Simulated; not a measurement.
Question: Name a neutral molecule of C, F, N and H with HOMO–LUMO gap (B3LYP/def2-TZVPP) between 6.55 and 6.85 eV and LUMO energy (PBE/def2-TZVPP) between -0.30 and 0.00 eV (PBE0-D4/def2-TZVP geometry).

Answer: `C=C(F)NC` (6.56 eV, -0.04 eV); `NC#CF` (6.66 eV, -0.04 eV); `CNC#CCF` (6.59 eV, -0.16 eV). Other molecules can fit too; these were computed, each in one conformer that needn't be the lowest.

B3LYP here is the variant with VWN-RPA as its local correlation; programs differ in this.

Wall times of runs on species here: PBE0-D4/def2-TZVP vibrational analysis (2 runs), 45 s to 1.9 min each. They ran on 2 to 4 threads of Intel Xeon 6975P-C (where recorded). Some shared hosts; development build.
